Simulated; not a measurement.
Job for the program: R-wB97M-V/def2-TZVPPD on CHN (SMILES C#N) with ghost functions, monomers drawn apart or pushed together. Files ending in .json are basis or fitting sets from the Basis Set Exchange.

Input:
```yaml
crystal:
  periodic: [false, false, false]
  atoms:
    - {symbol: C, position_ang: [-0.08860230, -0.61878227, 3.78174220]}
    - {symbol: N, position_ang: [-0.12381954, -0.83715614, 4.90655089]}
    - {symbol: H, position_ang: [-0.05572830, -0.41428118, 2.73375305]}
basis:
  gaussian:
    orbitals: def2-TZVPPD.json
    ghost_atoms:
      - {symbol: N, position_ang: [0.06391486, 0.32300396, -1.09638648]}
      - {symbol: N, position_ang: [0.03054041, 0.11817665, -0.02597587]}
hamiltonian:
  xc: {name: wB97M-V}
scf: {lower_state_search: off}
```

Question: What total energy does the run end on?

Answer: -93.4331 hartree.
